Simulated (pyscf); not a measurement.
silanol (HO–SiH₃) + HO–Ga(OH)–OH → HO–SiH₂–O–Ga(OH)–OH + hydrogen (H₂), a multi-bond step (singlet surface; H–O, Ga–O, H–Si broken, Ga–O, H–H, O–Si formed). Optimised with ωB97X-D3(BJ)/def2-SVP in PySCF. Energies in kcal/mol from the separated reactants.

AM1 to PM7: differences of heats of formation from MOPAC, which are fitted to 298 K values and so differ in kind from electronic energies by zero-point and thermal terms. 

Problem. Quick PM6 single points give ΔE‡ = -17.1 kcal/mol and ΔE = -68.4 kcal/mol. What does ωB97M-D3(BJ)/def2-TZVP give, and how far is the quick result from it?

Solution. ωB97M-D3(BJ)/def2-TZVP gives ΔE‡ = 9.5 kcal/mol and ΔE = -25.3 kcal/mol. PM6 lies 26.6 kcal/mol under it in the barrier and 43.2 kcal/mol under it in the reaction energy, so on this step it does not hold to within 3.0 kcal/mol. At PM6 this geometry lies under one side, so its ΔE‡ may be no barrier of that level. ωB97M-D3(BJ)/def2-TZVP has limits of its own. On the reactant side the descent ends in an adduct with a Ga–O, O–Si contact, 19.7 kcal/mol under the separated species and 25.9 kcal/mol under the saddle at ωB97X-D3(BJ)/def2-TZVP. On the product side the descent ends in an adduct of H₂ with the ring-closed product, 2.6 kcal/mol under the separated species and 37.9 kcal/mol under the saddle at ωB97X-D3(BJ)/def2-TZVP. What is counted as formed (Ga–O, O–Si) is already present as a longer contact in the reactant adduct; forming that adduct is a step of its own. What is counted as broken (Ga–O) persists as a longer contact inside the product molecule, and stays there once H₂ has left. At the saddle there is also a short H–Si contact that neither side keeps. At ωB97X-D3(BJ)/def2-TZVP the barrier from the zero used here is 6.3 kcal/mol. HO–SiH₂–O–Ga(OH)–OH is closed into a ring by a dative Ga–O contact, which also brings Ga and Si close without a bond between them. One saddle was located; it need not be the lowest between these sides. In the def2 sets elements up to Kr have no core potential.
